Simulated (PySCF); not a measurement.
# C5H6S (2-methylthiophene): levels of theory compared

We compute a comparison of 5 runs (HF/STO-3G, HF/3-21G, B3LYP/6-31G*, B2PLYP/def2-SVP, SCS-MP2/def2-SVP) of C5H6S (2-methylthiophene). 

The results are computed with PySCF 2.14.0.

## Step 1: Starting point

The species is C5H6S (12 atoms), meant as a singlet with charge 0. As SMILES, `Cc1cccs1`. The shape is that of a PBE0-D4/def2-TZVP optimisation.

Bond lengths: C1–C2 1.489 Å, C2–C3 1.365 Å, C3–C4 1.418 Å, C4–C5 1.361 Å, C2–S6 1.718 Å, C5–S6 1.708 Å, C1–H7 1.091 Å, C1–H8 1.093 Å, C1–H9 1.093 Å, C3–H10 1.083 Å, C4–H11 1.082 Å, C5–H12 1.079 Å. Some angles: C1–C2–C3 128.3°, C1–C2–S6 121.6°, C3–C2–S6 110.1°, C2–C3–C4 113.4°, C3–C4–C5 112.4°, C4–C5–S6 111.2°, C2–S6–C5 92.8°, C2–C1–H7 109.7°, C2–C1–H8 111.9°, C2–C1–H9 111.9°.

## Step 2: A single-point energy at HF/STO-3G (run 1)

The input, input.xyz:

```xyz
12
C5H6S
C     -0.180060    -0.623760     1.893480
C     -0.144840    -0.085780     0.505450
C      0.722890    -0.397700    -0.500900
C      0.467610     0.306850    -1.704690
C     -0.595740     1.149550    -1.598120
S     -1.281630     1.082870    -0.035230
H      0.624580    -1.348270     2.027280
H     -1.125310    -1.127980     2.110720
H     -0.049070     0.164840     2.639060
H      1.524390    -1.115690    -0.378620
H      1.049440     0.191650    -2.609650
H     -1.012270     1.803430    -2.348790
```

The input, calc.py:

```python
# Cc1cccs1
from pyscf import gto, scf

molecule = gto.Mole()
molecule.atom = 'input.xyz'
molecule.charge = 0
molecule.verbose = 3
molecule.basis = 'sto-3g'
molecule.max_memory = 1860
molecule.build()

mf = scf.RHF(molecule)
mf.conv_tol = 1e-10
mf.kernel()
if not mf.converged:
    mf = mf.newton().run(mf.mo_coeff, mf.mo_occ)

energy = mf.e_tot
print('E(%s) = %.9f' % ('HF', energy))
```

Started as:

```
$ OMP_NUM_THREADS=1 python calc.py
```

Log:

```text
converged SCF energy = -583.674105707595
E(HF) = -583.674105708
```

It took 1.3 s on 1 thread of Intel Xeon at 2.70GHz, shared host; peak memory 0.1 GiB.

## Step 3: A single-point energy at HF/3-21G (run 2)

The input, job.py:

```python
# Cc1cccs1
from pyscf import gto, scf

system = gto.M(
    atom='''
C   -0.180060  -0.623760   1.893480
C   -0.144840  -0.085780   0.505450
C    0.722890  -0.397700  -0.500900
C    0.467610   0.306850  -1.704690
C   -0.595740   1.149550  -1.598120
S   -1.281630   1.082870  -0.035230
H    0.624580  -1.348270   2.027280
H   -1.125310  -1.127980   2.110720
H   -0.049070   0.164840   2.639060
H    1.524390  -1.115690  -0.378620
H    1.049440   0.191650  -2.609650
H   -1.012270   1.803430  -2.348790
''',
    charge=0,
    verbose=4,
    basis='3-21g',
    spin=0,
    max_memory=1860,
)

myscf = scf.RHF(system)
myscf.conv_tol = 1e-10
myscf.kernel()
if not myscf.converged:
    myscf = myscf.newton().run(myscf.mo_coeff, myscf.mo_occ)

energy = myscf.e_tot
print('E = %.10f Eh' % energy)
```

Started as:

```
$ OMP_NUM_THREADS=1 python job.py
```

Log:

```text
PySCF version 2.14.0

[... 70 lines left out ...]
converged SCF energy = -587.289639121686
E = -587.2896391217 Eh
```

Run time: 2.2 s. Hardware: 1 thread of Intel Xeon at 2.70GHz, shared host; peak memory 0.12 GiB.

Runs 3 to 4 aren't shown in full; the table further down has their settings and results.

## Step 4: A single-point energy at SCS-MP2/def2-SVP (run 5)

The input, calc.py:

```python
from pyscf import gto, mp

mol = gto.M(
    atom='''
C       -0.180060      -0.623760       1.893480
C       -0.144840      -0.085780       0.505450
C        0.722890      -0.397700      -0.500900
C        0.467610       0.306850      -1.704690
C       -0.595740       1.149550      -1.598120
S       -1.281630       1.082870      -0.035230
H        0.624580      -1.348270       2.027280
H       -1.125310      -1.127980       2.110720
H       -0.049070       0.164840       2.639060
H        1.524390      -1.115690      -0.378620
H        1.049440       0.191650      -2.609650
H       -1.012270       1.803430      -2.348790
''',
    basis='def2-svp',
    max_memory=1860,
    verbose=4,
    charge=0,
    spin=0,
)

mf = mol.RHF()
mf.conv_tol = 1e-10
mf.kernel()
if not mf.converged:
    mf = mf.newton().run(mf.mo_coeff, mf.mo_occ)

pt = mp.MP2(mf, frozen=10).run()
e_tot = mf.e_tot + 1.2 * pt.e_corr_os + pt.e_corr_ss / 3
print(f'total energy: {e_tot:.8f} hartree')
```

Started as:

```
$ OMP_NUM_THREADS=1 python calc.py
```

Log:

```text
PySCF version 2.14.0

[... 70 lines left out ...]
converged SCF energy = -590.078753323138
[... 1 line left out ...]
******** <class 'pyscf.mp.mp2.RMP2'> ********
nocc = 16, nmo = 108
frozen orbitals 10
E(RMP2) = -590.880090184784  E_corr = -0.801336861645374
E(SCS-RMP2) = -590.862193666999  E_corr = -0.783440343860909
E_corr(same-spin) = -0.205573719361777
E_corr(oppo-spin) = -0.595763142283598
total energy: -590.86219367 hartree
```

Run time: 6.3 s. Hardware: 1 thread of Intel Xeon at 2.70GHz, shared host; peak memory 0.4 GiB.

## Step 5: Overview of the runs

```tsv
run	level	integration grid	frozen core orbitals	energy (Eh)	dipole moment (D) of the reference	HOMO energy (eV)	LUMO energy (eV)	wall time
1	HF/STO-3G	–	–	-583.674106	0.41	-6.64	7.30	1.3 s
2	HF/3-21G	–	–	-587.289639	0.99	-8.70	3.67	2.2 s
3	B3LYP/6-31G* (spherical functions)	5	–	-592.313592	0.66	-6.03	-0.03	42 s
4	B2PLYP/def2-SVP	5	10	-591.696060	0.61	-7.25	1.29	62 s
5	SCS-MP2/def2-SVP	–	10	-590.862194	0.74	-8.63	3.50	6.3 s
```

## Step 6: Results

| quantity | value |
| --- | --- |
| run 5: total energy | -590.86219 Eh |
| run 5: dipole moment (Hartree–Fock density) | 0.74 D |
| run 5: HOMO energy (Hartree–Fock orbitals) | -8.63 eV |
| run 5: LUMO energy (Hartree–Fock orbitals) | 3.50 eV |
| run 5: HOMO–LUMO gap (Hartree–Fock orbitals) | 12.13 eV |
| run 5: correlation energy (10 core orbitals frozen) | -783.4 mEh |

Among the runs that give it from their own density at one geometry, the dipole moment runs from 0.41 D (HF/STO-3G) to 0.99 D (HF/3-21G). Among the like runs compared (one geometry, species and surroundings), the HOMO–LUMO gap runs from 6.00 eV (B3LYP/6-31G*) to 13.94 eV (HF/STO-3G). The two ends differ in method and basis. Totals of different functionals can't be ranked against each other. In run 1 the basis is minimal, so dipoles, gaps and forces are rough. All runs together took 1.9 min, the longest 62 s.
